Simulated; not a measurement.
Input file:

```yaml
crystal:
  periodic: [false, false, false]
  atoms:
    - {symbol: Na, position_ang: [0.000000, 0.000000, 5.220112]}
    - {symbol: Mg, position_ang: [0.000000, 0.000000, -0.851298]}
    - {symbol: H, position_ang: [0.000000, 0.000000, -4.368814]}
basis:
  gaussian: {orbitals: cc-pVTZ}
magnetization: {spin_polarized: true, initial_magnetization: 0}
hamiltonian: {xc: {name: PBE}}
output: {orbitals: {seedname: orbitals}}
```

```sh
$ dft run in.yaml --threads 1 --pin off --events-out ev --progress --plain --max-ram 2393MiB
```

Roughly how long does this take on 1 thread of Arm Neoverse V2, shared host, and how much host memory?

11 s wall and 0.19 GiB.

```
598 factors; their error is unknown
mean field evaluation 1: about -9862.0255 eV, gradient 1.3e1 eV
mean field evaluation 2: about -9847.7621 eV, gradient 1.7e1 eV
mean field evaluation 4: about -9854.1174 eV, gradient 1.1e1 eV
mean field evaluation 8: about -9864.3269 eV, gradient 6.1e0 eV
mean field evaluation 16: about -9866.8405 eV, gradient 1.2e-5 eV
mean field evaluation 32: about -9867.3402 eV, gradient 3.5e-1 eV
mean field evaluation 64: about -9866.3846 eV, gradient 2.1e0 eV
mean field evaluation 96: about -9867.1120 eV, gradient 3.3e0 eV
mean field -9867.32197997 eV, -362.6173944528 hartree, gradient 2.3e-5 eV, S^2 0.917958; 7 other end points of the search recorded, 0 dependent functions left out
reference -9867.32203855 eV, -362.6173966055 hartree; 12, 12 occupied and 70, 70 virtual orbitals, 598 factors
Total energy: -9867.32203855 eV, -362.6173966055 hartree
```
